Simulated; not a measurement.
## AgS₂: from a trial structure to a relaxed crystal

Computed with DFT PBE, scalar-relativistic, plane waves, PAW. Cutoff 420 eV, Γ-centred k mesh, Gaussian smearing, no spin polarisation in the final step.

A relaxed cell is given with its space group left out.

```
Ag S
1.0
     4.98597    0.00000    0.00000
     0.00000    6.28023    0.00000
     0.00000    0.00000    3.95672
Ag S
2 4
Direct
  0.00000 0.00000 0.00000
  0.50000 0.50000 0.50000
  0.16307 0.40392 0.00000
  0.83693 0.59608 0.00000
  0.66307 0.09608 0.50000
  0.33693 0.90392 0.50000
```

Energies over the elements count from the elements' standard structures at the same level, with no empirical corrections.

Problem. What space group does it have?

Solution. Pnnm (No. 58). Conventional cell: a = 4.986 Å, b = 6.280 Å, c = 3.957 Å. Ag has 6 S at 2.66 Å; around S lie 1 S at 2.02 Å and 3 Ag at 2.66 Å.

Problem. What is its formation energy per atom?

Solution. -0.01 eV/atom.

Problem. Is it a metal?

Solution. Yes, bands cross the Fermi level on the 8×6×10 mesh.

The final run used a 8×6×10 mesh on its 6-atom cell and 0.10 eV smearing. The k mesh leaves about 4 meV/atom of noise in metals. The cell came from a trial start, so AgS₂ may not exist in this structure.

Cost: 3 runs of about 6.5 core-minutes in all, on Arm Neoverse N1 (shared hosts).